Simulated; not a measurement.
Stretching the P1–H2 bond in PH3 (SMILES P) (multiplicity 1 held, fragments rigid). Energies count from the point at 1.419 Å.
Geometry at that point (charge 0, multiplicity 1):
```csv
atom,x (Å),y (Å),z (Å)
P,-0.0010,0.0001,0.1282
H,-0.4809,1.0879,-0.6459
H,1.1907,-0.1237,-0.6315
H,-0.6944,-0.9657,-0.6460
```

Signs of static correlation in cc-pV(T+d)Z, with CASSCF(2,2), from runs.

| R (Å) | T1 of restricted CCSD | ⟨S²⟩ of UHF | largest double amplitude of restricted CCSD | weight of the CASSCF reference in MRCISD | CASSCF natural occupations |
|---|---|---|---|---|---|
| 1.135 | 0.013 | 0.000 | 0.047 | 0.921 | 1.99 0.01 |
| 1.277 | 0.013 | 0.000 | 0.046 | 0.920 | 1.99 0.01 |
| 1.419 | 0.013 | 0.000 | 0.045 | 0.920 | 1.98 0.02 |
| 1.561 | 0.013 | 0.000 | 0.044 | 0.919 | 1.97 0.03 |
| 1.703 | 0.015 | 0.000 | 0.055 | 0.919 | 1.95 0.05 |
| 1.915 | 0.018 | 0.000 | 0.096 | 0.919 | 1.92 0.08 |
| 2.128 | 0.022 | 0.472 | 0.169 | 0.919 | 1.86 0.14 |
| 2.483 | 0.035 | [?] | [?] | 0.919 | 1.71 0.29 |
| 2.838 | 0.052 | 0.946 | 0.448 | 0.920 | 1.53 0.47 |
| 3.263 | 0.072 | 0.996 | 0.612 | 0.920 | 1.32 0.68 |
| 3.831 | 0.089 | 1.015 | 0.777 | 0.920 | 1.15 0.85 |
| 4.540 | 0.095 | 1.019 | 0.885 | 0.920 | 1.06 0.94 |

What belongs in the gaps?


- 2.483, ⟨S²⟩ of UHF: 0.823
- 2.483, largest double amplitude of restricted CCSD: 0.307

Doubts at one or more of the structures used: a restricted determinant that unrestricted orbitals would lower (R-CCSD(T)/cc-pV(T+d)Z); other coupled-cluster roots lie near (R-CCSD(T)/cc-pV(T+d)Z); T1 above 0.05 (R-CCSD(T)/cc-pV(T+d)Z, U-CCSD(T)/cc-pV(T+d)Z); a spin-contaminated determinant (U-CCSD(T)/cc-pV(T+d)Z).
